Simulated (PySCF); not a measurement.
# HMg···H3N+: magnetic exchange, part 2 of 2

PySCF 2.14.0. Atoms count from 0.

### 6 Magnetic exchange: wB97X/def2-TZVP in toluene, grid 1

What the job is given:

```
{"job": {"kind": "bs", "xc": "wB97X", "grid": 1, "basis": "def2-TZVP", "rks": true, "solvent": "toluene"}, "charge": 1, "high_spin_multiplicity": 3, "spin_sites": [[[0, 1], 1], [[2, 3, 4, 5], 1]]}
Mg    -0.626000    -0.000000    -2.685300
H     -2.469900    -0.000000    -2.685300
N      0.774000    -0.000000     1.342700
H      0.774000    -0.528900     2.224200
H      0.774000     1.027900     1.359900
H      0.774000    -0.499000     0.443800
```

Level: wB97X/def2-TZVP high-spin, broken-symmetry and restricted single points, IEF-PCM toluene.

The program printed:

```text
high-spin state, multiplicity 3
final grid: 21240 points
cycle   1  E = -256.8282476636  dE =  5.537e-02  |g| = 2.738e-01  |ddm| = 1.086e+00
cycle   2  E = -256.8666803875  dE = -3.843e-02  |g| = 1.925e-01  |ddm| = 3.299e-01
cycle   3  E = -256.8808997020  dE = -1.422e-02  |g| = 2.662e-02  |ddm| = 1.037e-01
cycle   4  E = -256.8829235228  dE = -2.024e-03  |g| = 1.233e-02  |ddm| = 8.247e-02
cycle   5  E = -256.8836184749  dE = -6.950e-04  |g| = 7.085e-03  |ddm| = 4.603e-02
cycle   6  E = -256.8839185857  dE = -3.001e-04  |g| = 3.682e-03  |ddm| = 3.571e-02
cycle   7  E = -256.8840125226  dE = -9.394e-05  |g| = 1.488e-03  |ddm| = 2.537e-02
cycle   8  E = -256.8840283453  dE = -1.582e-05  |g| = 4.817e-04  |ddm| = 1.305e-02
cycle   9  E = -256.8840300583  dE = -1.713e-06  |g| = 2.305e-04  |ddm| = 4.234e-03
cycle  10  E = -256.8840305054  dE = -4.471e-07  |g| = 1.181e-04  |ddm| = 1.926e-03
cycle  11  E = -256.8840306359  dE = -1.305e-07  |g| = 4.620e-05  |ddm| = 1.177e-03
cycle  12  E = -256.8840306486  dE = -1.266e-08  |g| = 1.711e-05  |ddm| = 3.429e-04
cycle  13  E = -256.8840306496  dE = -9.621e-10  |g| = 5.497e-06  |ddm| = 8.760e-05
converged SCF energy = -256.8840306496

broken-symmetry state, M_S = 0, start: spins of the second site flipped
final grid: 21240 points
cycle   1  E = -256.8837511179  dE = -3.290e-03  |g| = 1.814e-02  |ddm| = 6.531e-02
cycle   2  E = -256.8859166916  dE = -2.166e-03  |g| = 1.573e-02  |ddm| = 8.177e-02
cycle   3  E = -256.8897019024  dE = -3.785e-03  |g| = 2.538e-02  |ddm| = 9.723e-02
cycle   4  E = -256.8850915078  dE =  4.610e-03  |g| = 2.287e-02  |ddm| = 1.227e-01
cycle   5  E = -256.8833473895  dE =  1.744e-03  |g| = 2.250e-02  |ddm| = 1.027e-01
cycle   6  E = -256.8833970647  dE = -4.968e-05  |g| = 1.431e-02  |ddm| = 5.243e-02
cycle   7  E = -256.8833921305  dE =  4.934e-06  |g| = 1.361e-02  |ddm| = 3.055e-02
cycle   8  E = -256.8834864594  dE = -9.433e-05  |g| = 4.840e-03  |ddm| = 1.638e-02
cycle   9  E = -256.8834922499  dE = -5.791e-06  |g| = 1.196e-03  |ddm| = 1.093e-02
cycle  10  E = -256.8834929114  dE = -6.615e-07  |g| = 1.171e-03  |ddm| = 3.460e-03
cycle  11  E = -256.8834935693  dE = -6.579e-07  |g| = 6.458e-04  |ddm| = 1.237e-03
cycle  12  E = -256.8834937682  dE = -1.988e-07  |g| = 3.234e-05  |ddm| = 1.051e-03
cycle  13  E = -256.8834937730  dE = -4.886e-09  |g| = 1.488e-05  |ddm| = 2.769e-04
converged SCF energy = -256.8834937730

<S^2> high spin = 2.0094, broken symmetry = 1.0075
E(HS) - E(BS) = -117.83 cm-1
J_noodleman = 117.83 cm-1
J_unprojected = 58.92 cm-1
J_yamaguchi = 117.60 cm-1

restricted closed-shell singlet
final grid: 21240 points
cycle   1  E = -256.9108484586  dE = -3.300e-02  |g| = 6.537e-01  |ddm| = 7.485e-01
cycle   2  E = -256.9213200471  dE = -1.047e-02  |g| = 6.430e-01  |ddm| = 5.321e-01
cycle   3  E = -256.9934186231  dE = -7.210e-02  |g| = 1.243e-02  |ddm| = 2.583e-01
cycle   4  E = -256.9935072373  dE = -8.861e-05  |g| = 3.953e-03  |ddm| = 1.734e-02
cycle   5  E = -256.9935236219  dE = -1.638e-05  |g| = 1.137e-03  |ddm| = 8.279e-03
cycle   6  E = -256.9935247583  dE = -1.136e-06  |g| = 4.121e-04  |ddm| = 2.045e-03
cycle   7  E = -256.9935249764  dE = -2.180e-07  |g| = 7.483e-05  |ddm| = 1.401e-03
cycle   8  E = -256.9935249836  dE = -7.193e-09  |g| = 1.765e-05  |ddm| = 2.874e-04
converged SCF energy = -256.9935249836
```

Wall time 6.3 s (1 thread of Intel Xeon Platinum 8488C (Sapphire Rapids), shared host).

J and the spin gap of this run are not to be taken as properties: a closed-shell solution lies below the broken-symmetry one.

Key values:

```csv
quantity,value
closed shell less high spin,-68.7 kcal/mol
```

### 7 Magnetic exchange: wB97X/pcseg-1

What the job is given:

```
{"job": {"kind": "bs", "xc": "wB97X", "grid": 1, "basis": "pcseg-1", "rks": true, "x2c": false}, "charge": 1, "high_spin_multiplicity": 3, "spin_sites": [[[0, 1], 1], [[2, 3, 4, 5], 1]]}
Mg    -0.626000    -0.000000    -2.685300
H     -2.469900    -0.000000    -2.685300
N      0.774000    -0.000000     1.342700
H      0.774000    -0.528900     2.224200
H      0.774000     1.027900     1.359900
H      0.774000    -0.499000     0.443800
```

With the program's defaults for keys left out, this is: wB97X/pcseg-1 high-spin, broken-symmetry and restricted single points, gas phase.

The program printed:

```text
high-spin state, multiplicity 3
final grid: 21240 points
cycle   1  E = -256.6869578001  dE =  1.535e-01  |g| = 2.799e-01  |ddm| = 1.458e+00
cycle   2  E = -256.5568383321  dE =  1.301e-01  |g| = 6.136e-01  |ddm| = 1.016e+00
cycle   3  E = -256.7275369507  dE = -1.707e-01  |g| = 1.898e-01  |ddm| = 4.507e-01
cycle   4  E = -256.7507012023  dE = -2.316e-02  |g| = 6.967e-02  |ddm| = 3.977e-01
cycle   5  E = -256.7542439594  dE = -3.543e-03  |g| = 8.708e-03  |ddm| = 1.166e-01
cycle   6  E = -256.7543407267  dE = -9.677e-05  |g| = 2.460e-03  |ddm| = 3.414e-02
cycle   7  E = -256.7543514173  dE = -1.069e-05  |g| = 7.962e-04  |ddm| = 7.152e-03
cycle   8  E = -256.7543534355  dE = -2.018e-06  |g| = 6.556e-04  |ddm| = 3.416e-03
cycle   9  E = -256.7543540787  dE = -6.432e-07  |g| = 4.936e-04  |ddm| = 2.139e-03
cycle  10  E = -256.7543543483  dE = -2.696e-07  |g| = 3.930e-04  |ddm| = 1.290e-03
cycle  11  E = -256.7543546654  dE = -3.171e-07  |g| = 3.324e-04  |ddm| = 1.974e-03
cycle  12  E = -256.7543549452  dE = -2.798e-07  |g| = 9.648e-05  |ddm| = 2.774e-03
cycle  13  E = -256.7543549838  dE = -3.851e-08  |g| = 1.776e-05  |ddm| = 1.305e-03
cycle  14  E = -256.7543549847  dE = -9.502e-10  |g| = 3.229e-06  |ddm| = 2.318e-04
converged SCF energy = -256.7543549847

broken-symmetry state, M_S = 0, start: spins of the second site flipped
final grid: 21240 points
cycle   1  E = -256.7787277679  dE = -5.242e-02  |g| = 9.125e-02  |ddm| = 6.058e-01
cycle   2  E = -256.8237408202  dE = -4.501e-02  |g| = 7.508e-02  |ddm| = 4.723e-01
cycle   3  E = -256.8364109056  dE = -1.267e-02  |g| = 4.122e-02  |ddm| = 1.745e-01
cycle   4  E = -256.8455032653  dE = -9.092e-03  |g| = 4.206e-02  |ddm| = 2.064e-01
cycle   5  E = -256.8511024765  dE = -5.599e-03  |g| = 1.589e-02  |ddm| = 1.978e-01
cycle   6  E = -256.8522752255  dE = -1.173e-03  |g| = 1.226e-02  |ddm| = 7.670e-02
cycle   7  E = -256.8529968710  dE = -7.216e-04  |g| = 6.904e-03  |ddm| = 1.000e-01
cycle   8  E = -256.8530677920  dE = -7.092e-05  |g| = 4.303e-03  |ddm| = 2.359e-02
cycle   9  E = -256.8531335414  dE = -6.575e-05  |g| = 1.108e-03  |ddm| = 3.344e-02
cycle  10  E = -256.8531397712  dE = -6.230e-06  |g| = 5.028e-04  |ddm| = 7.933e-03
cycle  11  E = -256.8531406600  dE = -8.888e-07  |g| = 2.610e-04  |ddm| = 3.327e-03
cycle  12  E = -256.8531407557  dE = -9.577e-08  |g| = 8.884e-05  |ddm| = 1.145e-03
cycle  13  E = -256.8531407658  dE = -1.004e-08  |g| = 1.578e-05  |ddm| = 3.632e-04
cycle  14  E = -256.8531407664  dE = -6.674e-10  |g| = 5.373e-06  |ddm| = 7.344e-05
converged SCF energy = -256.8531407664

<S^2> high spin = 2.0131, broken symmetry = 0.0000
E(HS) - E(BS) = 21680.97 cm-1
J_noodleman = -21680.97 cm-1
J_unprojected = -10840.49 cm-1
J_yamaguchi = -10770.13 cm-1

restricted closed-shell singlet
final grid: 21240 points
cycle   1  E = -256.8309395863  dE = -1.432e-02  |g| = 3.043e-01  |ddm| = 5.047e-01
cycle   2  E = -256.8350077194  dE = -4.068e-03  |g| = 2.948e-01  |ddm| = 3.855e-01
cycle   3  E = -256.8525544257  dE = -1.755e-02  |g| = 1.390e-02  |ddm| = 1.685e-01
cycle   4  E = -256.8530273342  dE = -4.729e-04  |g| = 4.853e-03  |ddm| = 7.119e-02
cycle   5  E = -256.8531275001  dE = -1.002e-04  |g| = 1.811e-03  |ddm| = 3.963e-02
cycle   6  E = -256.8531399002  dE = -1.240e-05  |g| = 6.721e-04  |ddm| = 1.602e-02
cycle   7  E = -256.8531407433  dE = -8.431e-07  |g| = 1.283e-04  |ddm| = 4.774e-03
cycle   8  E = -256.8531407655  dE = -2.219e-08  |g| = 3.698e-05  |ddm| = 6.669e-04
cycle   9  E = -256.8531407665  dE = -1.022e-09  |g| = 7.629e-06  |ddm| = 1.607e-04
converged SCF energy = -256.8531407665
```

It took 2.6 s on 1 thread of Intel Xeon Platinum 8488C (Sapphire Rapids), shared host.

The broken-symmetry state collapsed to a closed shell, so its J has no meaning.

J and the spin gap of this run are not to be taken as properties: the high-spin state holds 1.42 and 0.58 unpaired electrons on sites meant for 1 and 1.

From this job:

```csv
quantity,value
closed shell less high spin,-62.0 kcal/mol
```

### 8 What came out

The summary covers parts 1 to 2.

```
                                                                  quantity                               value
low less high spin (NEVPT2) (step 2, CASSCF and SC-NEVPT2/def2-TZVP (2,2))                      -61.6 kcal/mol
         diradical index y0 (step 2, CASSCF and SC-NEVPT2/def2-TZVP (2,2))                                0.00
               zero-field D (step 2, CASSCF and SC-NEVPT2/def2-TZVP (2,2))                          0.060 cm⁻¹
                                                                      runs  2 failed, 0 ended on unsound input
```

**Reading.** Step 5 is set aside for J and the spin gap: an active orbital stays filled, so NEVPT2 hangs on an arbitrary choice. Step 6 is set aside for J and the spin gap: a closed-shell solution lies below the broken-symmetry one. Step 7 is set aside for J and the spin gap: the high-spin state holds 1.42 and 0.58 unpaired electrons on sites meant for 1 and 1. In step 2 y0 is under 0.15: in the low-spin state the magnetic electrons pair up in one orbital, so J is a formal number and only the gap is given.
